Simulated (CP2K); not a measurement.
**UPBE-D3(0)/TZV2P-GTH (core potential, ngrids 5) run of O2F (SMILES [O]OF)**

Aim: the vertical doublet–quartet gap of O2F at UPBE-D3(0)/TZV2P-GTH (core potential, ngrids 5), from 2 runs. 

Program for the calculation: CP2K 2026.2.

2 further runs of the same task are left out: 1 that didn't finish, 1 set aside as unsound or not needed.

**1. Starting point**

O2F: 3 atoms, total charge 0, spin state doublet. As SMILES, `[O]OF`. Geometry: relaxed at PBE0-D4/def2-TZVP.

Bond lengths: O1–O2 1.181 Å. A long bond or contact: O2–F3 1.573 Å.

**2. The charge distribution at UPBE-D3(0)/TZV2P-GTH (core potential, ngrids 5)**

The input, job.inp:

```
&FORCE_EVAL
    METHOD Quickstep
    &DFT
        BASIS_SET_FILE_NAME GTH_BASIS_SETS
        POTENTIAL_FILE_NAME GTH_POTENTIALS
        CHARGE 0
        MULTIPLICITY 2
        UKS T
        &QS
            METHOD GAPW_XC
            EPS_DEFAULT 1.0E-10
        &END QS
        &MGRID
            CUTOFF 280
            REL_CUTOFF 60
            NGRIDS 5
        &END MGRID
        &POISSON
            PERIODIC NONE
            POISSON_SOLVER MULTIPOLE
        &END POISSON
        &SCF
            SCF_GUESS ATOMIC
            EPS_SCF 1.0E-06
            MAX_SCF 40
            &OT ON
                MINIMIZER DIIS
                PRECONDITIONER FULL_ALL
            &END OT
            &OUTER_SCF
                EPS_SCF 1.0E-06
                MAX_SCF 2
            &END OUTER_SCF
        &END SCF
        &XC
            &XC_FUNCTIONAL
                &GGA_X_PBE
                &END GGA_X_PBE
                &GGA_C_PBE
                &END GGA_C_PBE
            &END XC_FUNCTIONAL
            &VDW_POTENTIAL
                POTENTIAL_TYPE PAIR_POTENTIAL
                &PAIR_POTENTIAL
                    TYPE DFTD3
                    PARAMETER_FILE_NAME dftd3.dat
                    REFERENCE_FUNCTIONAL PBE
                    R_CUTOFF 15
                &END PAIR_POTENTIAL
            &END VDW_POTENTIAL
        &END XC
        &PRINT
            &MOMENTS
                PERIODIC F
                REFERENCE COM
                MAX_MOMENT 1
            &END MOMENTS
            &MO_CUBES
                NLUMO 2
                NHOMO -1
                WRITE_CUBE F
            &END MO_CUBES
            &HIRSHFELD OFF
            &END HIRSHFELD
            &EEQ_CHARGES ON
            &END EEQ_CHARGES
            &OVERLAP_CONDITION ON
            &END OVERLAP_CONDITION
            &KINETIC_ENERGY ON
            &END KINETIC_ENERGY
        &END PRINT
    &END DFT
    &SUBSYS
        &CELL
            ABC [angstrom] 9 7.8 8.1
            PERIODIC NONE
        &END CELL
        &COORD
            O      5.500025     3.503345     4.596200
            O      4.699895     4.296655     4.241890
            F      3.499975     3.596355     3.503800
        &END COORD
        &KIND O
            BASIS_SET TZV2P-GTH-q6
            POTENTIAL GTH-PBE-q6
        &END KIND
        &KIND F
            BASIS_SET TZV2P-GTH-q7
            POTENTIAL GTH-PBE-q7
        &END KIND
    &END SUBSYS
    &PRINT
        &FORCES ON
        &END FORCES
    &END PRINT
&END FORCE_EVAL

&GLOBAL
    PROJECT_NAME job
    RUN_TYPE ENERGY_FORCE
    PRINT_LEVEL MEDIUM
&END GLOBAL
```

Started as:

```bash
$ OMP_NUM_THREADS=1 cp2k.psmp job.inp > job.out
```

Standard output (excerpt; [...] marks lines left out):

```text
CP2K| version string:                                       CP2K version 2026.2
[...]
 GLOBAL| Method name                                                        CP2K
[...]
 GLOBAL| Run type                                                   ENERGY_FORCE
[...]
 DFT| Spin unrestricted (spin-polarized) Kohn-Sham calculation               UKS
 DFT| Multiplicity                                                             2
[...]
 DFT| Charge                                                                   0
[...]
 FUNCTIONAL| GGA_X_PBE:
[...]
 FUNCTIONAL| GGA_C_PBE:
[...]
 QS| Method:                                                             GAPW_XC
[...]
 QS| Density cutoff [a.u.]:                                                140.0
[...]
 QS| Relative density cutoff [a.u.]:                                        30.0
[...]
                             - Atoms:                                          3
[...]
                             - Spherical basis functions:                     66
[...]
 Number of electrons:                                                         10
[...]
     1 OT DIIS     0.15E+00    0.7     0.09818413       -54.4349978976 -5.44E+01
[...]
    31 OT DIIS     0.15E+00    0.7     0.00000086       -56.0940821517 -2.45E-10
  *** SCF run converged in    31 steps ***
[...]
  Overlap energy of the core charge distribution:               0.00000000176049
  Self energy of the core charge distribution:               -147.36484688036060
  Core Hamiltonian energy:                                     41.40872679489978
  Hartree energy:                                              61.30740324685569
  Exchange-correlation energy:                                -10.29763839320329
  Dispersion energy:                                           -0.00011645053098
[...]
                     Mulliken Population Analysis
 #  Atom  Element  Kind  Atomic population (alpha,beta) Net charge  Spin moment
       1     O        1         3.275225     2.701044     0.023730     0.574181
       2     O        1         3.115794     2.686584     0.197622     0.429211
       3     F        2         3.608980     3.612372    -0.221352    -0.003392
 # Total charge and spin       10.000000     9.000000     0.000000     1.000000
[...]
  Dipole moment [Debye]
    X=  0.1269476E+01 Y=  0.5562303E+00 Z=  0.7624727E+00  Total=      1.5818741
[...]
 WARNING : did not converge in ot_eigensolver
 number of iterations          299  exceeded maximum
 current gradient / target gradient   9.7216493110610408E-004  /    1.0000000000000001E-005
[...]
 HOMO - LUMO gap [eV] :    3.623826
[...]
 ENERGY| Total FORCE_EVAL ( QS ) energy [hartree]            -56.094082151854373
 FORCES| Atomic forces [hartree/bohr]
 FORCES|   Atom     x               y               z               |f|
 FORCES|      1  3.37929790E-02 -2.95794529E-02  1.53339272E-02   4.74556507E-02
 FORCES|      2 -1.54443851E-02  3.74431106E-02 -3.76238712E-03   4.06776490E-02
 FORCES|      3 -1.48437958E-02 -1.44619807E-02 -8.10759441E-03   2.22535446E-02
 FORCES| Sum     3.50479808E-03 -6.59832293E-03  3.46394564E-03
 FORCES| Total atomic force                                       8.23531387E-03
[...]
```

It took 27 s on 1 thread of Arm Neoverse V2, shared host; peak memory 0.47 GiB.

Atomic charges (e):

```tsv
atom	Mulliken
O1	+0.024
O2	+0.198
F3	-0.221
```

(Continued in part 2 of 2.)
